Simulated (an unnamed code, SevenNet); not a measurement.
Elastic constant C44 (GPa) of solids drawn from the class of elemental solids other than molecular ones, at two levels: the machine-learned potential SevenNet-l3i5 (trained on PBE and PBE+U data), and r²SCAN in the unnamed code (plane waves, PAW).

| solid | SevenNet-l3i5 | r²SCAN | shift (%) |
|---|---|---|---|
| hcp Cd | 1.94 | 16.6 | +756 |
| double-hcp La | 5.43 | 12.3 | +127 |
| hcp Sc | 37.9 | 23.6 | -38 |
| hcp Ti | 24.0 | 51.7 | +115 |
| fcc Sr | 11.2 | 8.93 | -20 |
| fcc Cu | 63.0 | 93.7 | +49 |
| hcp Y | 15.2 | 23.3 | +53 |
| fcc Ir | 162 | 277 | +71 |
| diamond-structure Si | 57.4 | 81.4 | +42 |
| fcc Au | 8.58 | 31.7 | +269 |

The shifts run from -38 % to +756 %, with a median of +62 %.

Over all 10 rows r²SCAN is the larger in 8.

The unnamed code's runs of these crystals have no spin polarisation. A magnetic state wasn't tried for hcp Sc, hcp Ti, hcp Y with meta-GGA or hybrid levels, which favour moments.

Spin–orbit coupling is left out, also for the solids with elements from indium on (double-hcp La, fcc Ir, fcc Au); its size isn't shown.

Each level is taken at its own relaxed cell. The unnamed code's density-functional and Hartree–Fock values are scalar-relativistic unless marked +SOC, with PAW data made under PBE.

The unnamed code is a quantum-chemistry and plane-wave program.
